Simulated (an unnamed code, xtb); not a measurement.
System: HS, net charge 0, doublet state. SMILES: [SH]

Atoms: S1, H2. Bonds: S1-H2.

Optimised bond lengths (Å) and angles (degrees) at several levels: GFN1-xTB with xtb; HF/def2-TZVP with the unnamed code; PBE/def2-TZVP with the unnamed code; B3LYP-D3(BJ)/def2-TZVP with the unnamed code; MP2/def2-TZVP with the unnamed code.

| coordinate | GFN1-xTB | HF/def2-TZVP | PBE/def2-TZVP | B3LYP-D3(BJ)/def2-TZVP | MP2/def2-TZVP |
|---|---|---|---|---|---|
| S1-H2 | 1.329 | 1.331 | 1.357 | 1.347 | 1.339 |
